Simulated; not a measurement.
Atom: silicon atom, Si, charge 0, multiplicity 3.

Basis-set convergence of Hartree-Fock and MP2 correlation energies (hartree) with the program. Correlated levels leave the core frozen unless marked. UHF or UKS for open shells. No spin-orbit coupling. No relativistic terms.

| basis | functions | E(HF) | E(corr, MP2) |
|---|---|---|---|
| aug-cc-pV(D+d)Z | 32 | -288.85110 | -0.04714 |
| aug-cc-pV(T+d)Z | 55 | -288.85669 | -0.05670 |
| aug-cc-pV(Q+d)Z | 89 | -288.85846 | -0.06018 |

Extrapolating the two largest sets (X = 3 and 4) as X^-3: E(corr) = (64·(-0.06018) - 27·(-0.05670))/37 = -0.0627 Eh, an estimate of the basis-set limit. The largest set recovers 96.0 % of it, the smallest 75.2 %.
